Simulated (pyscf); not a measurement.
Elementary routes open to H• + •O–OH in the gas phase (triplet surface):
A. H₂O + O [triplet] (O–O broken; H–O formed)
B. OH• + OH• (O–O broken; H–O formed)

Optimised with ωB97X-D3(BJ)/def2-SVP in PySCF. Correlated levels are frozen-core, on RHF or UHF. ΔMP2 is the change of the MP2 total energy from the triple- to the quadruple-zeta basis.

Question: Rank the routes by free-energy barrier at 600 K, lowest first, for CCSD(T)/def2-TZVPP + ΔMP2(QZVPP) energies (ideal gas, 1 atm, RRHO with modes under 100 cm⁻¹ raised to 100, one conformer, R ln 2 for chiral ones without a mode under 150 cm⁻¹).

Answer: B (1.28 eV), A (1.33 eV)

Route B is the fastest of these, ahead of the next by 0.05 eV. The most stable products are those of A (ΔG = -2.39 eV), whose barrier is 0.05 eV higher: the kinetic and the thermodynamic product differ. At 1200 K B is still the fastest. Only these routes are compared; each barrier is that of the saddle found, and lower ones may exist. The CCSD(T) − MP2 part came from the unnamed code, without density fitting, on the same reference. An open-shell T1 diagnostic exceeds 0.045. A UHF reference is spin-contaminated (<S²> up to 2.20), which harms MP2 most. Left out: orbital degeneracy and the spin-orbit lowering of OH, O.
